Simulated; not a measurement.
in.yaml

```yaml
crystal:
  periodic: [false, false, false]
  atoms:
    - {symbol: F, position_ang: [0.000000, 0.000000, 1.569800]}
    - {symbol: Si, position_ang: [0.000000, 0.000000, -0.006200]}
    - {symbol: N, position_ang: [0.000000, 0.000000, -1.563600]}
basis:
  gaussian: {orbitals: 6-31G}
magnetization: {spin_polarized: false, initial_magnetization: 8}
correlation: {active_space: {ras: {orbitals: [4, 8, 12], electrons: 16, max_holes: 2, max_particles: 2}, fixed_orbitals: true}}
accuracy: high
scf: {lower_state_search: light}
output: {forces: true}
```

```sh
$ dft run in.yaml --threads 1 --pin off --events-out ev --progress --plain --max-ram 2393MiB
```

**Question.** What does the program do with this input?

**Answer.** Converged. The settings were drawn as a stress test.
```
638 factors; integrals over basis functions are off by at most 3.6e-9 eV
mean field evaluation 1: about -12019.7860 eV, gradient 2.7e1 eV
mean field evaluation 2: about -12020.8072 eV, gradient 2.7e1 eV
mean field evaluation 4: about -12024.7736 eV, gradient 1.9e0 eV
mean field evaluation 8: about -12024.8833 eV, gradient 1.9e-1 eV
mean field evaluation 16: about -12024.8848 eV, gradient 1.9e-8 eV
mean field evaluation 32: about -12024.8848 eV, gradient 1.5e-8 eV
mean field -12024.88477797 eV, -441.9063648307 hartree, gradient 2.6e-8 eV, S^2 20.000000; 2 other end points of the search recorded, 0 dependent functions left out
reference -12024.88477797 eV, -441.9063648307 hartree; 19, 11 occupied and 12, 20 virtual orbitals, 638 factors
state -12028.49929687 eV, -442.0391959503 hartree
the calculation of the forces begins
Total energy: -12028.49929687 eV, -442.0391959503 hartree
Atom 0 at     0.000000     0.000000     1.569800 Å, force     0.000000     0.000000    16.422420 eV/Å
Atom 1 at     0.000000     0.000000    -0.006200 Å, force     0.000000     0.000000     2.189753 eV/Å
Atom 2 at     0.000000     0.000000    -1.563600 Å, force     0.000000    -0.000000   -18.612173 eV/Å
Dipole moment:     0.000000    -0.000000    -0.227365 e Å
```

The run behind this (3 atoms in its input) took 18 s (wall time) on one thread of Arm Neoverse V1. The host was shared with other jobs. The program was a development build.
